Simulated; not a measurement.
Species: C₆H₁₁, net charge 0, doublet state. It need not be the lowest isomer of its formula. 
Structure (B3LYP-D3(BJ)/def2-TZVP minimum search):
```xyz
17

C      1.8638     0.6348     0.9253
C      1.7678    -0.0700    -0.3784
C      0.5509    -0.8721    -0.7164
C     -0.6085     0.0307    -1.0738
C     -1.6478     0.3494    -0.3048
C     -1.9436    -0.1400     1.0789
H      1.1325     1.4535     0.9992
H      1.6470    -0.0400     1.7612
H      2.8526     1.0663     1.0840
H      2.4480     0.2017    -1.1764
H      0.2824    -1.5117     0.1290
H      0.7604    -1.5316    -1.5628
H     -0.5378     0.4971    -2.0518
H     -2.3755     1.0454    -0.7132
H     -1.2025    -0.8492     1.4436
H     -1.9791     0.6960     1.7838
H     -2.9239    -0.6236     1.1190
```
Charge 0, spin multiplicity 2.


Wanted: enthalpy of formation at 298 K (from the atomisation energy, B3LYP-D3(BJ)/def2-TZVP harmonic zero-point and thermal terms from the program, and the atoms' enthalpies of formation in the G2/97 table; no spin-orbit terms, and no core term in the frozen-core levels), in eV. Cores are frozen in the correlated levels unless marked. UHF or UKS for open shells. Spin-orbit coupling is left out. Non-relativistic. The coupled-cluster limit lacks core correlation, which all-electron functionals hold. Basis-set limits of correlation are two-point, X^-3; Hartree-Fock from the larger set. The bracket is a focal-point correction in the basis named.

```tsv
level	program	enthalpy of formation at 298 K (eV)
HF/6-31G	unnamed code	20.65
HF/6-31G*	unnamed code	18.73
PBE0/def2-TZVPD	unnamed code	1.16
r2SCAN0/def2-TZVPD	unnamed code	2.01
CCSD(T)/6-31G	unnamed code	10.23
CCSD(T)/cc-pVTZ	unnamed code	3.20
RI-MP2/CBS(cc-pVTZ,cc-pVQZ)+[CCSD(T)-MP2]/cc-pVTZ	unnamed code	1.67
```
